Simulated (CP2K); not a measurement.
# A workflow on CH4Al (SMILES [CH3][AlH])

Wanted: a geometry optimisation (GFN1-xTB), then the harmonic vibrations of CH4Al. 

Program for the calculation: CP2K 2026.2.

5 further runs of the same task are left out: 4 that didn't finish, 1 set aside as unsound or not needed.

## Step 1: The system as given

CH4Al: 6 atoms, total charge 0, spin state doublet. SMILES: `[CH3][AlH]`. The shape comes from GFN2-xTB, which is rough for such elements, and wasn't checked as a minimum. The run starts from this shape.

Bond lengths: C1–Al2 2.009 Å, C1–H3 1.096 Å, C1–H4 1.098 Å, C1–H5 1.097 Å, Al2–H6 1.593 Å. Angles: C1–Al2–H6 122.8°, Al2–C1–H3 113.1°, Al2–C1–H4 111.6°, Al2–C1–H5 111.9°, H3–C1–H4 106.6°, H3–C1–H5 106.7°, H4–C1–H5 106.5°.

## Step 2: A structure relaxation at GFN1-xTB (run 1)

The input, molecule.xyz:

```xyz
6

C     -0.174190    -0.353860    -0.510060
Al     0.954250     0.777320     0.707540
H     -1.178100    -0.543370    -0.113100
H      0.282450    -1.335830    -0.688470
H     -0.307320     0.111590    -1.494390
H      0.422910     1.344150     2.098480
```

The input, molecule.inp:

```
&GLOBAL
 PROJECT molecule
 RUN_TYPE GEO_OPT
 PRINT_LEVEL LOW
&END GLOBAL

&FORCE_EVAL
 METHOD QUICKSTEP
 &DFT
  MULTIPLICITY 2
  SPIN_POLARIZED T
  &QS
   METHOD XTB
   EPS_DEFAULT 1.0E-10
   &XTB
    GFN_TYPE 1
    CHECK_ATOMIC_CHARGES F
   &END XTB
  &END QS
  &POISSON
   PERIODIC NONE
   POISSON_SOLVER ANALYTIC
  &END POISSON
  &SCF
   SCF_GUESS ATOMIC
   EPS_SCF 1.0E-07
   MAX_SCF 100
   &DIAGONALIZATION
    ALGORITHM STANDARD
   &END DIAGONALIZATION
   &MIXING
    METHOD DIRECT_P_MIXING
    ALPHA 0.4
   &END MIXING
  &END SCF
  &PRINT
   &MOMENTS
    PERIODIC F
    REFERENCE COM
    MAX_MOMENT 1
   &END MOMENTS
   &MULLIKEN OFF
   &END MULLIKEN
   &HIRSHFELD OFF
   &END HIRSHFELD
  &END PRINT
 &END DFT
 &SUBSYS
  &CELL
   ABC 14.1 14.7 15.6
   PERIODIC NONE
  &END CELL
  &TOPOLOGY
   COORD_FILE_NAME molecule.xyz
   COORD_FILE_FORMAT XYZ
   &CENTER_COORDINATES
   &END CENTER_COORDINATES
  &END TOPOLOGY
 &END SUBSYS
&END FORCE_EVAL

&MOTION
 &GEO_OPT
  OPTIMIZER BFGS
  MAX_ITER 100
  MAX_FORCE 1.0E-04
  RMS_FORCE 6.7E-05
 &END GEO_OPT
 &PRINT
  &TRAJECTORY
   &EACH
    GEO_OPT 1
   &END EACH
  &END TRAJECTORY
  &FORCES ON
   &EACH
    GEO_OPT 1
   &END EACH
  &END FORCES
  &RESTART OFF
  &END RESTART
  &RESTART_HISTORY OFF
  &END RESTART_HISTORY
 &END PRINT
&END MOTION
```

Command:

```bash
$ OMP_NUM_THREADS=1 cp2k.psmp -i molecule.inp > molecule.out 2>&1
```

Output:

```text
CP2K| version string:                                       CP2K version 2026.2
 CP2K| Input file name                                              molecule.inp

 GLOBAL| Basis set file name                                           BASIS_SET
 GLOBAL| Potential file name                                           POTENTIAL
 GLOBAL| Coordinate file name                                       molecule.xyz
 GLOBAL| Method name                                                        CP2K
 GLOBAL| Project name                                                   molecule
 GLOBAL| Run type                                                        GEO_OPT
 GLOBAL| FFT library                                                       FFTW3
 GLOBAL| Diagonalization library                                       ScaLAPACK
 GLOBAL| Global print level                                                  LOW
 GLOBAL| Total number of message passing processes                             1
 GLOBAL| Number of threads for this process                                    1
 GLOBAL| CPU model name                                                  UNKNOWN

 GENERATE|  Preliminary Number of Bonds generated:                             0
 GENERATE|  Achieved consistency in connectivity generation.

 TOTAL NUMBERS AND MAXIMUM NUMBERS

  Total number of            - Atomic kinds:                                   3
                             - Atoms:                                          6
                             - Shell sets:                                    13
                             - Shells:                                        13
                             - Primitive Cartesian functions:                 94
                             - Cartesian basis functions:                     22
                             - Spherical basis functions:                     21

  Maximum angular momentum of the orbital basis functions:                     2

 SCF PARAMETERS         Density guess:                                    ATOMIC
                        --------------------------------------------------------
                        max_scf:                                             100
                        max_scf_history:                                       0
                        max_diis:                                              4
                        --------------------------------------------------------
                        eps_scf:                                        1.00E-07
                        eps_scf_history:                                0.00E+00
                        eps_diis:                                       1.00E-01
                        eps_eigval:                                     1.00E-05
                        --------------------------------------------------------
                        level_shift [a.u.]:                             0.000000
                        --------------------------------------------------------
                        Mixing method:                           DIRECT_P_MIXING
                        --------------------------------------------------------
                        No outer SCF

 BFGS| Use rational function optimization for step estimation:                NO
 BFGS| Use model Hessian for initial guess:                                  YES
 BFGS| Restart Hessian:                                                       NO
 BFGS| Trust radius:                                                       0.472

 *******************************************************************************
 ***                     STARTING GEOMETRY OPTIMIZATION                      ***
 ***                                   BFGS                                  ***
 *******************************************************************************

 Extrapolation method: initial_guess

 Spin 1

 Number of electrons:                                                          6
 Number of occupied orbitals:                                                  6
 Number of molecular orbitals:                                                 6

 Spin 2

 Number of electrons:                                                          5
 Number of occupied orbitals:                                                  5
 Number of molecular orbitals:                                                 5

 Number of orbital functions:                                                 21
 Number of independent orbital functions:                                     21

 SCF WAVEFUNCTION OPTIMIZATION

  Step     Update method      Time    Convergence         Total energy    Change
  ------------------------------------------------------------------------------
     1 P_Mix/Diag. 0.40E+00    0.0     0.18958340        -5.4589236733 -5.46E+00
     2 P_Mix/Diag. 0.40E+00    0.0     0.04658912        -5.4626698511 -3.75E-03
     3 DIIS/Diag.  0.58E-02    0.0     0.01053594        -5.4645349183 -1.87E-03
     4 DIIS/Diag.  0.24E-02    0.0     0.00990105        -5.4672351809 -2.70E-03
     5 DIIS/Diag.  0.34E-02    0.0     0.00811482        -5.4672213721  1.38E-05
     6 DIIS/Diag.  0.12E-02    0.0     0.00221546        -5.4672489556 -2.76E-05
     7 DIIS/Diag.  0.54E-04    0.0     0.00007618        -5.4672535530 -4.60E-06
     8 DIIS/Diag.  0.35E-05    0.0     0.00000775        -5.4672535575 -4.53E-09
     9 DIIS/Diag.  0.44E-06    0.0     0.00000064        -5.4672535576 -8.02E-11
    10 DIIS/Diag.  0.29E-06    0.0     0.00000028        -5.4672535576 -6.42E-13
    11 DIIS/Diag.  0.44E-07    0.0     0.00000005        -5.4672535576 -1.14E-13

[... 3 lines left out ...]
  Repulsive potential energy:                                   0.05645538558464
[... 10 lines left out ...]
 TB_DIPOLE| Moment [Debye]          0.76394756      -0.13708138      -0.78734932
[... 52 lines left out ...]
  DFTB3 3rd order energy:                                       0.00039322732815
[... 16 lines left out ...]
 OPT| Total energy [hartree]                                       -5.4732653172
[... 22 lines left out ...]
 OPT| RMS gradient is converged                                               NO
[... 46 lines left out ...]
  Total energy:                                                -5.47453841203800
[... 23 lines left out ...]
 OPT| Maximum step size is converged                                          NO
[... 48 lines left out ...]
  *** SCF run converged in     7 steps ***
[... 11 lines left out ...]
 TB_DIPOLE| Ref. Point [Bohr]      14.68407097      14.62327060      14.67183305
[... 24 lines left out ...]
 OPT| RMS step size is converged                                              NO
[... 47 lines left out ...]
  Repulsive potential energy:                                   0.05107878785209
[... 10 lines left out ...]
 TB_DIPOLE| Moment [Debye]          1.00392372      -0.19152858      -1.05948096
[... 26 lines left out ...]
 OPT| Maximum gradient is converged                                           NO
[... 45 lines left out ...]
  DFTB3 3rd order energy:                                       0.00042095018996
[... 16 lines left out ...]
 OPT| Total energy [hartree]                                       -5.4751920066
[... 22 lines left out ...]
 OPT| RMS gradient is converged                                               NO
[... 45 lines left out ...]
  Total energy:                                                -5.47529024165074
[... 23 lines left out ...]
 OPT| Maximum step size is converged                                          NO
[... 48 lines left out ...]
  *** SCF run converged in     7 steps ***
[... 11 lines left out ...]
 TB_DIPOLE| Ref. Point [Bohr]      14.68992127      14.63112482      14.68070219
[... 24 lines left out ...]
 OPT| RMS step size is converged                                              NO
[... 47 lines left out ...]
  Repulsive potential energy:                                   0.05113363866615
[... 10 lines left out ...]
 TB_DIPOLE| Moment [Debye]          0.97383992      -0.16509330      -0.99130232
[... 26 lines left out ...]
 OPT| Maximum gradient is converged                                           NO
[... 45 lines left out ...]
  DFTB3 3rd order energy:                                       0.00038876527725
[... 16 lines left out ...]
 OPT| Total energy [hartree]                                       -5.4754734118
[... 22 lines left out ...]
 OPT| RMS gradient is converged                                               NO
[... 45 lines left out ...]
  Total energy:                                                -5.47552039613463
[... 23 lines left out ...]
 OPT| Maximum step size is converged                                          NO
[... 48 lines left out ...]
  *** SCF run converged in     7 steps ***
[... 11 lines left out ...]
 TB_DIPOLE| Ref. Point [Bohr]      14.72578036      14.63385800      14.66183660
[... 24 lines left out ...]
 OPT| RMS step size is converged                                              NO
[... 47 lines left out ...]
  Repulsive potential energy:                                   0.05143354451632
[... 10 lines left out ...]
 TB_DIPOLE| Moment [Debye]          1.02624568      -0.14403092      -0.98825921
[... 26 lines left out ...]
 OPT| Maximum gradient is converged                                           NO
[... 45 lines left out ...]
  DFTB3 3rd order energy:                                       0.00039088486302
[... 16 lines left out ...]
 OPT| Total energy [hartree]                                       -5.4755331283
[... 22 lines left out ...]
 OPT| RMS gradient is converged                                              YES
[... 45 lines left out ...]
  Total energy:                                                -5.47553326880982
[... 1 line left out ...]
 TB_DIPOLE| Dipole type                                             non-periodic
 TB_DIPOLE| Ref. Point [Bohr]      14.72767595      14.63528072      14.66338657
 TB_DIPOLE| Moment [a.u.]           0.40412428      -0.05585119      -0.38742123
 TB_DIPOLE| Moment [Debye]          1.02718138      -0.14195955      -0.98472645
 TB_DIPOLE| Derivative [a.u.]       0.00000000       0.00000000       0.00000000

 ENERGY| Total FORCE_EVAL ( QS ) energy [hartree]             -5.475533268809823

 OPT| **************************************************************************
 OPT| Step number                                                             14
 OPT| Optimization method                                                   BFGS
 OPT| Total energy [hartree]                                       -5.4755332688
 OPT| Effective energy change [hartree]                            -0.0000001406
 OPT| Predicted energy change [hartree]                            -0.0000001235
 OPT| Scaling factor                                                0.0000000000
 OPT| Step size                                                     0.0007903932
 OPT| Trust radius                                                  0.4724315332
 OPT| Decrease in energy                                                     YES
 OPT| Used time [s]                                                        0.031
 OPT|
 OPT| Maximum step size                                             0.0007903932
 OPT| Convergence limit for maximum step size                       0.0030000000
 OPT| Maximum step size is converged                                         YES
 OPT|
 OPT| RMS step size                                                 0.0003318947
 OPT| Convergence limit for RMS step size                           0.0015000000
 OPT| RMS step size is converged                                             YES
 OPT|
 OPT| Maximum gradient                                              0.0000415249
 OPT| Convergence limit for maximum gradient                        0.0001000000
 OPT| Maximum gradient is converged                                          YES
 OPT|
 OPT| RMS gradient                                                  0.0000205992
 OPT| Convergence limit for RMS gradient                            0.0000670000
 OPT| RMS gradient is converged                                              YES
 OPT| **************************************************************************
 OPT| Estimated peak process memory after this step [MiB]                    151

 *******************************************************************************
 ***                    GEOMETRY OPTIMIZATION COMPLETED                      ***
 *******************************************************************************

 write_final_structure: Optimization converged, writing XYZ file gladly:
  molecule-FINAL-1_14.xyz

 write_final_structure: Optimization converged, writing CIF file gladly:
  molecule-FINAL-1_14.cif

 write_final_structure: Done!

                    Reevaluating energy at the minimum

 Extrapolation method: ASPC

 Spin 1

 Number of electrons:                                                          6
 Number of occupied orbitals:                                                  6
 Number of molecular orbitals:                                                 6

 Spin 2

 Number of electrons:                                                          5
 Number of occupied orbitals:                                                  5
 Number of molecular orbitals:                                                 5

 Number of orbital functions:                                                 21
 Number of independent orbital functions:                                     21

 SCF WAVEFUNCTION OPTIMIZATION

  Step     Update method      Time    Convergence         Total energy    Change
  ------------------------------------------------------------------------------
     1 P_Mix/Diag. 0.40E+00    0.0     0.00025551        -5.4755329876 -5.48E+00
     2 P_Mix/Diag. 0.40E+00    0.0     0.00015595        -5.4755330999 -1.12E-07
     3 DIIS/Diag.  0.44E-05    0.0     0.00009300        -5.4755331674 -6.76E-08
     4 DIIS/Diag.  0.16E-05    0.0     0.00000775        -5.4755332688 -1.01E-07
     5 DIIS/Diag.  0.24E-05    0.0     0.00000802        -5.4755332688  2.27E-11
     6 DIIS/Diag.  0.12E-05    0.0     0.00000271        -5.4755332688 -2.57E-11
     7 DIIS/Diag.  0.48E-08    0.0     1.8434E-09        -5.4755332688 -7.85E-12

  *** SCF run converged in     7 steps ***

  Core Hamiltonian energy:                                     -5.53234273900699
  Repulsive potential energy:                                   0.05140151744515
  Electronic energy:                                            0.00613730478238
  DFTB3 3rd order energy:                                       0.00039093601676
  Dispersion energy:                                           -0.00112028804714
  Correction for halogen bonding:                               0.00000000000000

  Total energy:                                                -5.47553326880983

 TB_DIPOLE| Dipole type                                             non-periodic
 TB_DIPOLE| Ref. Point [Bohr]      14.72767595      14.63528072      14.66338657
 TB_DIPOLE| Moment [a.u.]           0.40412427      -0.05585117      -0.38742118
 TB_DIPOLE| Moment [Debye]          1.02718134      -0.14195951      -0.98472634
 TB_DIPOLE| Derivative [a.u.]       0.00000000       0.00000000       0.00000000

 ENERGY| Total FORCE_EVAL ( QS ) energy [hartree]             -5.475533268809833

 MEMORY| Estimated peak process memory [MiB]                                 151

 -------------------------------------------------------------------------------
 -                                                                             -
 -                                T I M I N G                                  -
 -                                                                             -
 -------------------------------------------------------------------------------
 SUBROUTINE                       CALLS  ASD         SELF TIME        TOTAL TIME
                                MAXIMUM       AVERAGE  MAXIMUM  AVERAGE  MAXIMUM
 CP2K                                 1  1.0    0.007    0.007    0.609    0.609
 cp_geo_opt                           1  2.0    0.000    0.000    0.489    0.489
 geoopt_bfgs                          1  3.0    0.003    0.003    0.489    0.489
 cp_eval_at                          16  4.0    0.002    0.002    0.477    0.477
 qs_forces                           15  5.0    0.001    0.001    0.448    0.448
 qs_energies                         16  5.9    0.001    0.001    0.447    0.447
 scf_env_do_scf                      16  6.9    0.001    0.001    0.312    0.312
 scf_env_do_scf_inner_loop          119  7.9    0.010    0.010    0.311    0.311
 qs_scf_new_mos                     119  8.9    0.002    0.002    0.260    0.260
 cp_dbcsr_plus_fm_fm_t              300 10.7    0.003    0.003    0.172    0.172
 dbcsr_multiply_generic             400 11.8    0.013    0.013    0.170    0.170
 calculate_dm_sparse                270  9.9    0.001    0.001    0.154    0.154
 qs_init_subsys                       1  2.0    0.003    0.003    0.110    0.110
 qs_dispersion_pairpot_init           1  3.0    0.097    0.097    0.097    0.097
 init_scf_run                        16  6.9    0.000    0.000    0.090    0.090
 -------------------------------------------------------------------------------

 -------------------------------------------------------------------------------
```

Run time: 1 s. Hardware: 1 thread of Arm Neoverse N1, shared host; peak memory 0.15 GiB.

Steps, from the record of the run:

```tsv
step	energy from the first frame kept (eV)	largest force (eV/Å)
1	0.0000	0.5877
2	-0.0346	0.1790
3	-0.0407	0.1550
4	-0.0476	0.1405
5	-0.0524	0.1322
6	-0.0551	0.0906
7	-0.0564	0.0665
8	-0.0579	0.0745
9	-0.0601	0.0962
10	-0.0614	0.0625
11	-0.0617	0.0275
12	-0.0617	0.0135
13	-0.0617	0.0077
14	-0.0617	0.0026
15	-0.0617	0.0026
```

After the run. Bond lengths: C1–Al2 2.128 Å, C1–H3 1.099 Å, C1–H4 1.093 Å, C1–H5 1.093 Å, Al2–H6 1.757 Å. Angles: C1–Al2–H6 110.3°, Al2–C1–H3 99.3°, Al2–C1–H4 115.1°, Al2–C1–H5 114.9°, H3–C1–H4 109.1°, H3–C1–H5 109.1°, H4–C1–H5 108.8°.

(Part 1 of 2 ends here.)
